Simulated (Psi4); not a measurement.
**C5H10 (3-methyl-1-butene) at HF/3-21G**

Aim: the vertical singlet–triplet gap of C5H10 (3-methyl-1-butene) at HF/3-21G, from 2 runs. 

The results are computed with Psi4 1.11.

2 further runs of the same task are left out: 2 set aside as unsound or not needed.

## 1. The system as given

C5H10: 15 atoms, total charge 0, spin state singlet. As SMILES, `C=CC(C)C`. The coordinates come from a PBE0-D4/def2-TZVP relaxation. This is one conformer, not always the lowest.

Bond lengths: C1–C2 1.326 Å, C2–C3 1.499 Å, C3–C4 1.528 Å, C3–C5 1.518 Å, C1–H6 1.084 Å, C1–H7 1.084 Å, C2–H8 1.089 Å, C3–H9 1.100 Å, C4–H10 1.093 Å, C4–H11 1.093 Å, C4–H12 1.094 Å, C5–H13 1.092 Å, C5–H14 1.094 Å, C5–H15 1.092 Å. Some angles: C1–C2–C3 127.0°, C2–C3–C4 109.9°, C2–C3–C5 113.9°, C4–C3–C5 111.1°, C1–C2–H8 118.4°, C3–C2–H8 114.6°, C2–C1–H6 121.1°, C2–C1–H7 122.2°, C2–C3–H9 106.5°, C4–C3–H9 107.0°.

## 2. Energy and gradient at HF/3-21G

job.in

```
memory 1.6 GB

molecule geom {
  0 1
  C
  C 1 1.325773
  C 2 1.498705 1 126.96948
  C 3 1.527988 2 109.86986 1 -123.86911
  C 3 1.518258 2 113.92658 1 1.5689
  H 1 1.083727 2 121.05766 3 179.38771
  H 1 1.084364 6 116.70918 2 -179.92819
  H 2 1.089404 1 118.40206 6 0.29904
  H 3 1.099829 2 106.51623 8 -60.35292
  H 4 1.092801 3 111.41608 9 60.90823
  H 4 1.092818 10 107.98549 3 122.03653
  H 4 1.093503 10 107.8053 11 116.59331
  H 5 1.092262 3 111.69842 9 -60.28127
  H 5 1.093854 13 107.99399 3 122.31242
  H 5 1.09226 13 107.91851 14 116.12257
  symmetry c1
}

set basis 3-21G
set puream true
set e_convergence 1e-09
set d_convergence 1e-08
set scf_type pk

e, wfn = gradient("hf", return_wfn=True)
oeprop(wfn, "MULLIKEN_CHARGES", "QUADRUPOLE", "WIBERG_LOWDIN_INDICES")
```

Run with:

```console
psi4 job.in job.out -n 1
```

job.out, cut to the lines that bear on the results:

```text
[...]
  Running in c1 symmetry.
[...]
  Nuclear repulsion =  177.632663793573272
[...]
  Multiplicity = 1
[...]
  Nalpha       = 20
  Nbeta        = 20
[...]
    Number of basis functions: 65
[...]
   @RHF iter   1:  -193.97575769674532   -8.72350e-01   5.50268e-03 DIIS/ADIIS
[...]
   @RHF iter  11:  -194.06127981216244   -2.78533e-12   6.84099e-09 DIIS
[...]
    Orbital Energies [Eh]
    ---------------------
    Doubly Occupied:
       1A    -11.173328     2A    -11.170880     3A    -11.156956
       4A    -11.155138     5A    -11.152797     6A     -1.103601
       7A     -1.001548     8A     -0.933511     9A     -0.836820
      10A     -0.726365    11A     -0.655116    12A     -0.613009
      13A     -0.605108    14A     -0.548380    15A     -0.530306
      16A     -0.526026    17A     -0.481314    18A     -0.467682
      19A     -0.459188    20A     -0.356575
[...]
  @RHF Final Energy:  -194.06127981216244
   => Energetics <=
    Nuclear Repulsion Energy =            177.6326637935732720
    One-Electron Energy =                -612.0805915909797932
    Two-Electron Energy =                 240.3866479852440818
    Total Energy =                       -194.0612798121624394
[...]
  -Total Gradient:
     Atom            X                  Y                   Z
    ------   -----------------  -----------------  -----------------
       1        0.000020513387     0.000814219181    -0.004543754356
       2        0.002376741506    -0.014157319398     0.014851271950
       3       -0.016512739792    -0.003207120023    -0.010453391203
       4        0.014409827590     0.000147389448    -0.008268840445
       5        0.001386333418     0.014807409399     0.008490551359
       6       -0.000134916589     0.007114441429    -0.003377820089
       7        0.000159226811    -0.008396541314    -0.003650141372
       8       -0.000591892672     0.007626060559     0.003600636384
       9        0.005365665259     0.001219486335     0.003804657838
      10       -0.000671117287     0.004709046611     0.002706644011
      11       -0.000148712757    -0.004134237941     0.003701708031
      12       -0.005255834956    -0.000395928756    -0.002413556396
[...]
 Multipole Moments:
 ------------------------------------------------------------------------------------
     Multipole            Electronic (a.u.)      Nuclear  (a.u.)        Total (a.u.)
 ------------------------------------------------------------------------------------
 L = 1.  Multiply by 2.5417464519 to convert [e a0] to [Debye]
 Dipole X            :          0.9332092           -0.9351037           -0.0018945
 Dipole Y            :          1.8805879           -1.9288411           -0.0482532
 Dipole Z            :         -0.9002588            1.0234244            0.1231656
 Magnitude           :                                                    0.1322941
 L = 2.  Multiply by 1.3450342976 to convert [e a0^2] to [Debye ang]
 Quadrupole XX       :        -82.2455700           55.6905633          -26.5550068
 Quadrupole XY       :         -1.7254510            1.6593779           -0.0660730
[...]
  Mulliken Charges: (a.u.)
   Center  Symbol    Alpha    Beta     Spin     Total
       1     C     3.21687  3.21687  0.00000 -0.43374
       2     C     3.07937  3.07937  0.00000 -0.15875
       3     C     3.18811  3.18811  0.00000 -0.37621
       4     C     3.27046  3.27046  0.00000 -0.54093
       5     C     3.27606  3.27606  0.00000 -0.55213
       6     H     0.39595  0.39595  0.00000  0.20810
       7     H     0.39608  0.39608  0.00000  0.20785
       8     H     0.39209  0.39209  0.00000  0.21583
       9     H     0.38551  0.38551  0.00000  0.22898
      10     H     0.40197  0.40197  0.00000  0.19607
      11     H     0.40096  0.40096  0.00000  0.19809
[...]
```

Run time: 2.4 s. Hardware: 1 thread of AMD EPYC 9R14 (Zen 4), shared host; peak memory 0.21 GiB.

## 3. The triplet: the energy at UHF/3-21G

calc.inp

```
memory 1600 MB

molecule {
  0 3
  C     -1.650600     0.611500     1.131300
  C     -0.550400    -0.127700     1.102700
  C      0.571800    -0.035700     0.113600
  C      0.789600    -1.393500    -0.552500
  C      0.391400     1.059600    -0.922200
  H     -2.409300     0.455700     1.889300
  H     -1.838800     1.396700     0.407500
  H     -0.426900    -0.902500     1.858500
  H      1.480200     0.189200     0.691400
  H      0.944200    -2.181400     0.188800
  H      1.663700    -1.370700    -1.208000
  H     -0.080500    -1.667700    -1.155400
  H      0.280400     2.041400    -0.456600
  H     -0.494200     0.875200    -1.537200
  H      1.255500     1.099700    -1.589100
  symmetry c1
}

set {
  reference     uhf
  puream        true
  e_convergence 1e-09
  d_convergence 1e-08
  scf_type      pk
  maxiter       200
}

energy("hf/3-21G")
```

Run with:

```console
psi4 calc.inp calc.out -n 1
```

calc.out, cut to the lines that bear on the results:

```text
[...]
  Running in c1 symmetry.
[...]
  Nuclear repulsion =  177.632677160204679
[...]
  Multiplicity = 3
[...]
  Nalpha       = 21
  Nbeta        = 19
[...]
    Number of basis functions: 65
[...]
   @UHF iter   1:  -193.77524923755675   -6.71841e-01   5.91576e-03 DIIS/ADIIS
[...]
   @UHF iter  16:  -193.92630560428722   -2.01794e-12   3.78753e-09 DIIS
[...]
   @S^2 Observed:                2.021176791E+00
[...]
    Orbital Energies [Eh]
    ---------------------
    Alpha Occupied:
       1A    -11.168116     2A    -11.156572     3A    -11.153263
       4A    -11.152696     5A    -11.151665     6A     -1.127304
       7A     -1.032755     8A     -0.933622     9A     -0.854577
      10A     -0.745261    11A     -0.664080    12A     -0.619020
      13A     -0.614049    14A     -0.552054    15A     -0.538204
      16A     -0.528530    17A     -0.513701    18A     -0.470772
      19A     -0.459481    20A     -0.458770    21A     -0.221530
    Alpha Virtual:
      22A      0.260686    23A      0.295785    24A      0.310831
      25A      0.321665    26A      0.324099    27A      0.353130
[...]
  @UHF Final Energy:  -193.92630560428722
   => Energetics <=
    Nuclear Repulsion Energy =            177.6326771602046790
    One-Electron Energy =                -611.9600889708531213
    Two-Electron Energy =                 240.4011062063611917
    Total Energy =                       -193.9263056042872222
  UHF NO Occupations:
  HONO-2 :   19  A 1.9955987
  HONO-1 :   20  A 1.0000000
[...]
 Multipole Moments:
 ------------------------------------------------------------------------------------
     Multipole            Electronic (a.u.)      Nuclear  (a.u.)        Total (a.u.)
 ------------------------------------------------------------------------------------
 L = 1.  Multiply by 2.5417464519 to convert [e a0] to [Debye]
 Dipole X            :         -0.9896953            1.0199248            0.0302296
 Dipole Y            :          0.2383778           -0.2350153            0.0033625
 Dipole Z            :          2.1227574           -2.1323147           -0.0095573
 Magnitude           :                                                    0.0318822
[...]
```

Wall time 1.8 s (1 thread of AMD EPYC 9R14 (Zen 4), shared host); peak memory 0.21 GiB.

## 4. Results

Level: HF/3-21G.

| quantity | value |
| --- | --- |
| singlet: total energy | -194.06128 Eh |
| singlet: dipole moment | 0.34 D |
| singlet: HOMO energy | -9.70 eV |
| singlet: LUMO energy | 5.20 eV |
| singlet: HOMO–LUMO gap | 14.90 eV |
| singlet: largest force on an atom | 1.062 eV/Å |
| triplet: total energy | -193.92631 Eh |
| triplet: dipole moment | 0.08 D |
| triplet: HOMO energy (highest over α and β) | -6.03 eV |
| triplet: LUMO energy (lowest over α and β) | 1.76 eV |
| triplet: ⟨S²⟩ | 2.021 |
| vertical energy of the triplet above the singlet | 3.673 eV |

In words: At this shape the triplet lies 3.67 eV (85 kcal/mol) above the singlet. The largest force (singlet) is 1.06 eV/Å: the shape isn't a stationary point for this species at this level. Mulliken charges (singlet) run from -0.55 on C5 to +0.23 on H9; they depend strongly on the basis.
